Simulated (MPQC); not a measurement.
# CH2OS (hc(o)sh): UBHLYP/6-31G(d) (spherical functions)

What is the vertical ionisation energy of CH2OS (hc(o)sh) at UBHLYP/6-31G* (spherical functions)? 

The calculation is run with MPQC 2.3.1.

5 further runs of the same task are left out: 1 that didn't finish, 4 set aside as unsound or not needed.

## Step 1: The structure to begin with

The species is CH2OS (5 atoms), meant as a singlet with charge 0. As SMILES, `O=CS`. Geometry: relaxed at GFN2-xTB. This is one conformer, not always the lowest.

Bond lengths: O1–C2 1.188 Å, C2–S3 1.770 Å, C2–H4 1.099 Å, S3–H5 1.334 Å. Angles: O1–C2–S3 123.7°, O1–C2–H4 124.6°, S3–C2–H4 111.7°, C2–S3–H5 96.6°.

## Step 2: The energy at UBHLYP/6-31G(d) (spherical functions)

input.in

```
% emacs should use -*- KeyVal -*- mode
molecule<Molecule>: (
    symmetry = c1
    unit = angstrom
    { atoms geometry } = {
        O  [ -0.501540      -1.489360       0.722620 ]
        C  [ -0.346690      -0.446500       0.174310 ]
        S  [ 1.216470       0.374630       0.049600 ]
        H  [ -1.146160       0.126420      -0.315310 ]
        H  [ 0.777920       1.434800      -0.631220 ]
    }
)
basis<GaussianBasisSet>: (
    name = "6-31G*"
    molecule = $:molecule
    puream = yes
)
mpqc: (
    checkpoint = no
    savestate = no
    restart = no
    do_energy = yes
    do_gradient = no
    optimize = no
    mole<UKS>: (
        molecule = $:molecule
        basis = $:basis
        total_charge = 0
        multiplicity = 1
        memory = 1000000000
        print_evals = yes
        print_npa = yes
        maxiter = 80
        functional<SumDenFunctional>: (
            a0 = 0.5
            coefs = [ 0.5 0.5 1 ]
            funcs: [ <SlaterXFunctional>: () <Becke88XFunctional>: () <LYPCFunctional>: () ]
        )
        guess_wavefunction<UHF>: (
            molecule = $:molecule
            total_charge = 0
            multiplicity = 1
            memory = 1000000000
            value_accuracy = 1e-3
            basis<GaussianBasisSet>: (
                name = "MINI (Huzinaga)"
                molecule = $:molecule
            )
        )
    )
)
```

On the command line:

```
$ mpqc -o input.out input.in
```

The log of the run:

```text
MPQC: Massively Parallel Quantum Chemistry
                                   Version 2.3.1

  Using IntegralV3 by default for molecular integrals evaluation

      USCF::init: total charge = 0

      alpha = [ 16 ]
      beta  = [ 16 ]

  USCF::init: total charge = 0

  alpha = [ 16 ]
  beta  = [ 16 ]

  Molecular formula CH2OS

  MPQC options:
    matrixkit     = <ReplSCMatrixKit>
    restart       = no
    checkpoint    = no
    savestate     = no
    do_energy     = yes
    do_gradient   = no
    optimize      = no
    write_pdb     = no
    print_mole    = yes
    print_timings = yes

  SCF::compute: energy accuracy = 1.0000000e-06

  nuclear repulsion energy =   93.5545266668

  Projecting guess wavefunction into the present basis set

      SCF::compute: energy accuracy = 1.0000000e-03

      nuclear repulsion energy =   93.5545266668

      Starting from core Hamiltonian guess

      Using symmetric orthogonalization.
      n(basis):            21
      Maximum orthogonalization residual = 2.27216
      Minimum orthogonalization residual = 0.197578
      Beginning iterations.  Basis is MINI (Huzinaga).
      iter     1 energy = -508.1227699046 delta = 4.88758e-01
      iter     2 energy = -508.4470381668 delta = 8.97010e-02
      iter     3 energy = -508.4917696755 delta = 3.47583e-02
      iter     4 energy = -508.4993575695 delta = 1.57496e-02
      iter     5 energy = -508.5006470111 delta = 5.11887e-03
      iter     6 energy = -508.5011307917 delta = 3.81963e-03
      iter     7 energy = -508.5012443048 delta = 1.84110e-03

      <S^2>exact = 0.000000
      <S^2>      = -0.000000

      total scf energy = -508.5012443048

      Projecting the guess density.

        The number of electrons in the guess density = 16
        Using symmetric orthogonalization.
        n(basis):            50
        Maximum orthogonalization residual = 4.12343
        Minimum orthogonalization residual = 0.0122649
        The number of electrons in the projected density = 15.9875

      Projecting the guess density.

        The number of electrons in the guess density = 16
        The number of electrons in the projected density = 15.9875

  Beginning iterations.  Basis is 6-31G*.
  Integrated electron density error = -0.000001126364
  iter     1 energy = -512.2298183837 delta = 1.82880e-01
  Integrated electron density error = 0.000148054428
  iter     2 energy = -512.5866552996 delta = 2.28547e-02
  Integrated electron density error = 0.000100007558
  iter     3 energy = -512.6084512467 delta = 8.68403e-03
  Integrated electron density error = 0.000099491682
  iter     4 energy = -512.6158845669 delta = 3.10455e-03
  Integrated electron density error = 0.000100300303
  iter     5 energy = -512.6164133188 delta = 1.23685e-03
  Integrated electron density error = 0.000023850071
  iter     6 energy = -512.6165263182 delta = 6.42962e-04
  Integrated electron density error = 0.000023865764
  iter     7 energy = -512.6165502619 delta = 2.85579e-04
  Integrated electron density error = 0.000023864384
  iter     8 energy = -512.6165558388 delta = 1.31202e-04
  Integrated electron density error = -0.000007065732
  iter     9 energy = -512.6165486070 delta = 7.91886e-05
  Integrated electron density error = -0.000007064877
  iter    10 energy = -512.6165490457 delta = 4.06455e-05
  Integrated electron density error = -0.000007064073
  iter    11 energy = -512.6165510534 delta = 2.46115e-05
  Integrated electron density error = -0.000007063881
  iter    12 energy = -512.6165510731 delta = 9.39519e-06
  Integrated electron density error = -0.000007064063
  iter    13 energy = -512.6165510766 delta = 3.47235e-06
  Integrated electron density error = -0.000007064100
  iter    14 energy = -512.6165510773 delta = 1.90057e-06

  <S^2>exact = 0.000000
  <S^2>      = -0.000000

  total scf energy = -512.6165510773
Value of the MolecularEnergy: -512.6165510773

  Unrestricted Kohn-Sham (UKS) Parameters:
    Function Parameters:
      value_accuracy    = 8.370578e-07 (1.000000e-06) (computed)
      gradient_accuracy = 0.000000e+00 (1.000000e-06)
      hessian_accuracy  = 0.000000e+00 (1.000000e-04)

    Molecule:
      Molecular formula: CH2OS
      molecule<Molecule>: (
        symmetry = c1
        unit = "angstrom"
        {  n atoms                        geometry                     }={
           1     O [   -0.5015400000    -1.4893600000     0.7226200000]
           2     C [   -0.3466900000    -0.4465000000     0.1743100000]
           3     S [    1.2164700000     0.3746300000     0.0496000000]
           4     H [   -1.1461600000     0.1264200000    -0.3153100000]
           5     H [    0.7779200000     1.4348000000    -0.6312200000]
        }
      )
      Atomic Masses:
         15.99491   12.00000   31.97207    1.00783    1.00783

    Electronic basis:
      GaussianBasisSet:
        nbasis = 50
        nshell = 17
        nprim  = 47
        name = "6-31G*"
    Natural Population Analysis:
       n   atom    charge     ne(S)     ne(P)     ne(D)
        1    O   -0.542643  3.691194  4.834531  0.016917
        2    C    0.257489  3.005637  2.723784  0.013090
        3    S   -0.003642  5.716437  10.262327  0.024878
        4    H    0.160016  0.839984
        5    H    0.128779  0.871221

    SCF Parameters:
      maxiter = 80
      density_reset_frequency = 10
      level_shift = 0.250000

    UnrestrictedSCF Parameters:
      charge = 0
      nalpha = 16
      nbeta = 16
      alpha = [ 16 ]
      beta  = [ 16 ]

    Functional:
      Sum of Functionals:
        +0.5000000000000000 Hartree-Fock Exchange
        +0.5000000000000000
          Object of type SlaterXFunctional
        +0.5000000000000000
          Object of type Becke88XFunctional
        +1.0000000000000000
          Object of type LYPCFunctional
    Integrator:
      RadialAngularIntegrator:
        Pruned fine grid employed
                           CPU  Wall
mpqc:                    19.54 19.67
  NAO:                    0.01  0.01
  calc:                  19.50 19.63
    vector:              19.50 19.63
      density:            0.01  0.01
      evals:              0.04  0.04
      extrap:             0.03  0.03
      fock:              19.25 19.37
        integrate:       17.65 17.74
      vector:             0.09  0.10
        density:          0.00  0.00
        evals:            0.00  0.00
        extrap:           0.00  0.00
        fock:             0.08  0.08
  input:                  0.03  0.03
```

It took 20 s on 1 thread of Intel Xeon at 2.50GHz (Skylake/Cascade Lake), shared host; peak memory 0.14 GiB.

## Step 3: The doublet cation, same level

input.in

```
% CH2OS
molecule<Molecule>: (
  symmetry = c1
  unit = angstrom
  { atoms geometry } = {
    O  [ -0.501540 -1.489360 0.722620 ]
    C  [ -0.346690 -0.446500 0.174310 ]
    S  [ 1.216470 0.374630 0.049600 ]
    H  [ -1.146160 0.126420 -0.315310 ]
    H  [ 0.777920 1.434800 -0.631220 ]
  }
)
basis<GaussianBasisSet>: (
  name = "6-31G*"
  molecule = $:molecule
  puream = yes
)
mpqc: (
  checkpoint = no
  savestate = no
  restart = no
  do_energy = yes
  do_gradient = no
  optimize = no
  mole<UKS>: (
    molecule = $:molecule
    basis = $:basis
    total_charge = 1
    multiplicity = 2
    memory = 1000000000
    print_evals = yes
    print_npa = yes
    maxiter = 80
    functional<SumDenFunctional>: (
      a0 = 0.5
      coefs = [ 0.5 0.5 1 ]
      funcs: [ <SlaterXFunctional>: () <Becke88XFunctional>: () <LYPCFunctional>: () ]
    )
    guess_wavefunction<UHF>: (
      molecule = $:molecule
      total_charge = 1
      multiplicity = 2
      memory = 1000000000
      value_accuracy = 1e-3
      basis<GaussianBasisSet>: (
        name = "MINI (Huzinaga)"
        molecule = $:molecule
      )
    )
  )
)
```

On the command line:

```
$ mpqc -o input.out input.in
```

The log of the run:

```text
MPQC: Massively Parallel Quantum Chemistry
                                   Version 2.3.1

  Using IntegralV3 by default for molecular integrals evaluation

      USCF::init: total charge = 1

      alpha = [ 16 ]
      beta  = [ 15 ]

  USCF::init: total charge = 1

  alpha = [ 16 ]
  beta  = [ 15 ]

  Molecular formula CH2OS

  MPQC options:
    matrixkit     = <ReplSCMatrixKit>
    restart       = no
    checkpoint    = no
    savestate     = no
    do_energy     = yes
    do_gradient   = no
    optimize      = no
    write_pdb     = no
    print_mole    = yes
    print_timings = yes

  SCF::compute: energy accuracy = 1.0000000e-06

  nuclear repulsion energy =   93.5545266668

  Projecting guess wavefunction into the present basis set

      SCF::compute: energy accuracy = 1.0000000e-03

      nuclear repulsion energy =   93.5545266668

      Starting from core Hamiltonian guess

      Using symmetric orthogonalization.
      n(basis):            21
      Maximum orthogonalization residual = 2.27216
      Minimum orthogonalization residual = 0.197578
      Beginning iterations.  Basis is MINI (Huzinaga).
      iter     1 energy = -507.5319603674 delta = 4.70351e-01
      iter     2 energy = -507.9867686008 delta = 9.78326e-02
      iter     3 energy = -508.0511523342 delta = 3.62524e-02
      iter     4 energy = -508.0702711290 delta = 2.01780e-02
      iter     5 energy = -508.0794905849 delta = 1.03459e-02
      iter     6 energy = -508.0866539630 delta = 8.52144e-03
      iter     7 energy = -508.0970640226 delta = 1.37180e-02
      iter     8 energy = -508.1035839836 delta = 1.09329e-02
      iter     9 energy = -508.1059479349 delta = 6.70549e-03
      iter    10 energy = -508.1065690181 delta = 3.20714e-03
      iter    11 energy = -508.1065213225 delta = 2.51162e-03

      <S^2>exact = 0.750000
      <S^2>      = 0.799980

      total scf energy = -508.1065213225

      Projecting the guess density.

        The number of electrons in the guess density = 16
        Using symmetric orthogonalization.
        n(basis):            50
        Maximum orthogonalization residual = 4.12343
        Minimum orthogonalization residual = 0.0122649
        The number of electrons in the projected density = 15.9868

      Projecting the guess density.

        The number of electrons in the guess density = 15
        The number of electrons in the projected density = 14.9894

  Beginning iterations.  Basis is 6-31G*.
  Integrated electron density error = 0.000366136423
  iter     1 energy = -511.7815652943 delta = 1.80587e-01
  Integrated electron density error = 0.000542361691
  iter     2 energy = -512.2096886696 delta = 2.56413e-02
  Integrated electron density error = 0.000063924750
  iter     3 energy = -512.2319385826 delta = 8.07701e-03
  Integrated electron density error = 0.000060366727
  iter     4 energy = -512.2366181932 delta = 2.95570e-03
  Integrated electron density error = 0.000018543548
  iter     5 energy = -512.2370171890 delta = 8.83450e-04
  Integrated electron density error = 0.000018702957
  iter     6 energy = -512.2371547555 delta = 3.83038e-04
  Integrated electron density error = 0.000018734751
  iter     7 energy = -512.2372091799 delta = 1.75492e-04
  Integrated electron density error = -0.000004572409
  iter     8 energy = -512.2372288942 delta = 7.93882e-05
  Integrated electron density error = -0.000004574589
  iter     9 energy = -512.2372461383 delta = 6.07305e-05
  Integrated electron density error = -0.000004575927
  iter    10 energy = -512.2372535331 delta = 3.20393e-05
  Integrated electron density error = -0.000004576896
  iter    11 energy = -512.2372574725 delta = 1.82695e-05
  Integrated electron density error = -0.000004577323
  iter    12 energy = -512.2372585645 delta = 8.86794e-06
  Integrated electron density error = -0.000004577781
  iter    13 energy = -512.2372593459 delta = 7.95574e-06
  Integrated electron density error = -0.000004577939
  iter    14 energy = -512.2372597758 delta = 5.03990e-06
  Integrated electron density error = -0.000004578142
  iter    15 energy = -512.2372600948 delta = 5.17078e-06
  Integrated electron density error = -0.000004578153
  iter    16 energy = -512.2372601896 delta = 2.28357e-06
  Integrated electron density error = -0.000004578183
  iter    17 energy = -512.2372602490 delta = 2.05957e-06
  Integrated electron density error = -0.000004578166
  iter    18 energy = -512.2372602921 delta = 2.29195e-06

  <S^2>exact = 0.750000
  <S^2>      = 0.765160

  total scf energy = -512.2372602921
Value of the MolecularEnergy: -512.2372602921

  Unrestricted Kohn-Sham (UKS) Parameters:
    Function Parameters:
      value_accuracy    = 9.572895e-07 (1.000000e-06) (computed)
      gradient_accuracy = 0.000000e+00 (1.000000e-06)
      hessian_accuracy  = 0.000000e+00 (1.000000e-04)

    Molecule:
      Molecular formula: CH2OS
      molecule<Molecule>: (
        symmetry = c1
        unit = "angstrom"
        {  n atoms                        geometry                     }={
           1     O [   -0.5015400000    -1.4893600000     0.7226200000]
           2     C [   -0.3466900000    -0.4465000000     0.1743100000]
           3     S [    1.2164700000     0.3746300000     0.0496000000]
           4     H [   -1.1461600000     0.1264200000    -0.3153100000]
           5     H [    0.7779200000     1.4348000000    -0.6312200000]
        }
      )
      Atomic Masses:
         15.99491   12.00000   31.97207    1.00783    1.00783

    Electronic basis:
      GaussianBasisSet:
        nbasis = 50
        nshell = 17
        nprim  = 47
        name = "6-31G*"
    Natural Population Analysis:
       n   atom    charge     ne(S)     ne(P)     ne(D)
        1    O   -0.037929  3.713350  4.307070  0.017509
        2    C    0.190119  3.064337  2.733929  0.011615
        3    S    0.311450  5.737782  9.922650  0.028118
        4    H    0.338801  0.661199
        5    H    0.197559  0.802441

    SCF Parameters:
      maxiter = 80
      density_reset_frequency = 10
      level_shift = 0.250000

    UnrestrictedSCF Parameters:
      charge = 1
      nalpha = 16
      nbeta = 15
      alpha = [ 16 ]
      beta  = [ 15 ]

    Functional:
      Sum of Functionals:
        +0.5000000000000000 Hartree-Fock Exchange
        +0.5000000000000000
          Object of type SlaterXFunctional
        +0.5000000000000000
          Object of type Becke88XFunctional
        +1.0000000000000000
          Object of type LYPCFunctional
    Integrator:
      RadialAngularIntegrator:
        Pruned fine grid employed
                           CPU  Wall
mpqc:                    27.70 27.80
  NAO:                    0.01  0.01
  calc:                  27.67 27.77
    vector:              27.67 27.77
      density:            0.01  0.01
      evals:              0.05  0.05
      extrap:             0.04  0.04
      fock:              27.35 27.42
        integrate:       25.36 25.43
      vector:             0.12  0.12
        density:          0.00  0.00
        evals:            0.00  0.00
        extrap:           0.00  0.00
        fock:             0.10  0.11
  input:                  0.03  0.03
```

It took 28 s on 1 thread of Intel Xeon at 2.50GHz (Skylake/Cascade Lake), shared host; peak memory 0.24 GiB.

## Step 4: Outcome

Level: UBHLYP/6-31G* (spherical functions).

| quantity | value |
| --- | --- |
| singlet CH2OS: total energy | -512.61655 Eh |
| doublet cation: total energy | -512.23726 Eh |
| doublet cation: ⟨S²⟩ | 0.765 |
| vertical ionisation energy (to the doublet cation) | 10.321 eV |

What this shows: Removing an electron at fixed nuclei costs 10.32 eV (238 kcal/mol).
